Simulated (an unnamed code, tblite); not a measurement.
Elastic constant C33 (GPa) of solids drawn from the class of tetrahedrally bonded semiconductors and semimetals, at two levels: GFN1-xTB tight binding with its D3(BJ) term, in tblite, supercell at the zone centre, Fermi filling at 1000 K (free energies), no spin polarisation (tblite), and PBE in the unnamed code (plane waves, PAW).

| solid | GFN1-xTB | PBE | shift (%) |
|---|---|---|---|
| wurtzite ZnO | 58.3 | 201 | +245 |
| wurtzite BN (high-pressure phase) | 1041 | 1009 | -3.1 |
| 2H-SiC | 468 | 532 | +13.7 |
| wurtzite CdS | 56.2 | 85.9 | +53 |
| wurtzite GaN | 194 | 357 | +84 |
| wurtzite AlN | 179 | 353 | +97 |

The shifts run from -3.1 % to +245 %, with a median of +68 %.

Of 6 rows, PBE is the larger in 5 and the smaller in 1.

The unnamed code's runs of these crystals have no spin polarisation.

Each level is taken at its own relaxed cell. Caveats: the method was fitted mainly to molecules (GFN1-xTB: wurtzite ZnO, wurtzite BN, 2H-SiC, wurtzite CdS, wurtzite GaN, wurtzite AlN); the relaxed volume lies over a fifth from the starting cell (GFN1-xTB: wurtzite ZnO); the run uses a supercell at the zone centre in place of a k mesh (GFN1-xTB: wurtzite ZnO, wurtzite BN, 2H-SiC, wurtzite CdS, wurtzite GaN, wurtzite AlN). The unnamed code's density-functional and Hartree–Fock values are scalar-relativistic unless marked +SOC, with PAW data made under PBE.

The unnamed code is an electronic-structure program.
